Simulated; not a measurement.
A basis-limit estimate, worked out

An elementary step of C2H4ClF, closed shell (C₂H₄ClF (CC(F)Cl) → C₂H₃Cl (C=CCl) + HF; bonds formed: F1–H8; bonds broken: F1–C2, C5–H8). “Start” is the structure reached by relaxing down from the saddle towards the reactants; PBE0-D4/def2-TZVP structures. The saddle:

| atom | x (Å) | y (Å) | z (Å) |
| --- | --- | --- | --- |
| F1 | -1.3808 | -0.9864 | 0.4772 |
| C2 | -0.2215 | 0.1284 | -0.6200 |
| H3 | -0.2734 | -0.6151 | -1.4036 |
| Cl4 | -1.1748 | 1.4947 | -0.9118 |
| C5 | 0.7514 | 0.1071 | 0.3858 |
| H6 | 1.5809 | -0.5757 | 0.2386 |
| H7 | 0.9473 | 1.0239 | 0.9270 |
| H8 | -0.2292 | -0.5769 | 0.9067 |

Program: an electronic-structure code. Basis: def2-TZVPP and def2-QZVPP. Cores are frozen in the correlated methods.

Energies in eV:

| quantity | saddle | start |
| --- | --- | --- |
| Hartree–Fock, triple zeta (X = 3) | -17332.51693 | -17336.11293 |
| Hartree–Fock, quadruple zeta (X = 4) | -17333.08942 | -17336.67934 |
| MP2 correlation, X = 3 | -22.06856 | -21.36712 |
| MP2 correlation, X = 4 | -23.89816 | -23.17415 |
| CCSD(T) correlation, X = 3 | -23.83494 | -23.18348 |

(1) Work out the barrier at the basis limit: extrapolate Hartree–Fock as E(X) = E∞ + A exp(−7.88 √X) and the MP2 correlation as E(X) = E∞ + B X^−2.97 (the exponents that Neese and Valeev fitted for def2-TZVPP and QZVPP), then add CCSD(T) − MP2 in triple zeta.

The T1 diagnostic stays at or below 0.020.

Answers

(1) Each step is linear, so take the differences first (saddle − start): Hartree–Fock 3.59600 (X = 3) and 3.58992 (X = 4); MP2 correlation -0.70144 and -0.72401; CCSD(T) correlation -0.65146.
Two points give E∞ = E(4) + w [E(4) − E(3)], with w = 1/(exp(7.88 (2 − √3)) − 1) = 0.1377 for Hartree–Fock and w = 1/((4/3)^2.97 − 1) = 0.7407 for the correlation.
Hartree–Fock: 3.58992 + 0.1377 × (-0.00608) = 3.5891 eV.
MP2 correlation: -0.72401 + 0.7407 × (-0.02257) = -0.7407 eV.
CCSD(T) − MP2: -0.65146 − (-0.70144) = 0.0500 eV.
Sum: 3.5891 + (-0.7407) + 0.0500 = 2.8984 eV, or 66.84 kcal/mol. Plain CCSD(T) in triple zeta gives 2.9445 eV, so the larger basis shifts the result by -0.0461 eV.

For scale, one of the runs: CCSD(T)/def2-TZVPP, 191 basis functions, launched by `dft run in.yaml --threads 2 --pin off --events-out ev --progress --plain --max-ram 4352MiB`. Time: 80 s of wall clock on 2 CPU threads of an Arm Neoverse V1; the host was shared. Peak host memory: 2.2 GiB.
